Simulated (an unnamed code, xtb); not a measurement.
Pulling on the S1–O2 bond in SO (multiplicity 3 held). Energies count from the point at 1.490 Å.


Unrestricted levels (U-) break spin symmetry where that is lower. Curves can end on different states.

Correlated levels freeze the cores.

Programs: unnamed code (Gaussian basis) for Hartree–Fock, density functionals and correlated methods; xtb for the GFN methods. Each number belongs to the level named beside it. The GFN methods have no spin term and hold the electronic entropy of 300 K.

### Question
One of these levels gives 114.78 kcal/mol for the energy at R = 5.960 Å. Which one is it?
A. U-MP2/cc-pV(D+d)Z
B. U-HF/cc-pV(D+d)Z
C. U-SCS-MP2/cc-pV(D+d)Z
D. GFN2-xTB

### Answer
C, U-SCS-MP2/cc-pV(D+d)Z. The others give 188.14 (GFN2-xTB), 54.34 (U-HF/cc-pV(D+d)Z), 124.32 (U-MP2/cc-pV(D+d)Z)

Doubts at one or more of the structures used: a spin-contaminated determinant (U-HF/cc-pV(D+d)Z, U-MP2/cc-pV(D+d)Z, U-SCS-MP2/cc-pV(D+d)Z).

The unnamed code is a quantum-chemistry and plane-wave program.
